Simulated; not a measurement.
## What a proton shuttle does

CH₃NOS ([NH2][C]([OH])[S]) → CH₃NOS ([NH2][C]([O])[SH]) (links in brackets), a 1,3-hydrogen shift, has a barrier of 119.5 kJ/mol above its start structure and a step energy of -2.8 kJ/mol. One H₂O is now added to the ring of the saddle, taking the hydrogen and handing on one of its own. Gas-phase electronic energies, without zero-point energy, by CCSD(T) at an estimated basis limit (MP2 extrapolated from triple and quadruple zeta, plus CCSD(T) − MP2 in triple zeta); the program, def2-TZVPP and QZVPP, frozen cores, on PBE0-D4/def2-TZVP structures. Extrapolation: Hartree–Fock as exp(−7.88 √X), correlation as X^−2.97. Each barrier counts from its own start structure, which holds all the molecules, is reached by relaxing down from the saddle and may not be the deepest complex; no counterpoise correction.

(1) What are the barrier and the step energy with the shuttle? (An estimate is asked for; the value comes from the calculation.)

The T1 diagnostic stays at or below 0.017.

For scale, one of the runs: CCSD(T)/def2-TZVPP, 236 basis functions, launched by `dft run in.yaml --threads 4 --pin off --events-out ev --progress --plain --max-ram 9574MiB`. The run took 100 s on 4 CPU threads of an AMD EPYC 7R43 (shared host), with 4.6 GiB of host memory at its peak.

Answers

(1) By the calculation: Barrier 58.3 kJ/mol, 61.2 kJ/mol lower than without; step energy 10.2 kJ/mol, both from the start structure. Counted from all the molecules apart, the saddle lies at 11.5 kJ/mol with the shuttle and at 119.5 kJ/mol without; the shuttle binds to the reactant by 46.8 kJ/mol. At the saddle the angle at each passing proton is O–H···S 112° without the shuttle, against O–H···O 160° and O–H···S 154° with it. Bringing in the extra molecule costs entropy, which these electronic energies leave out.
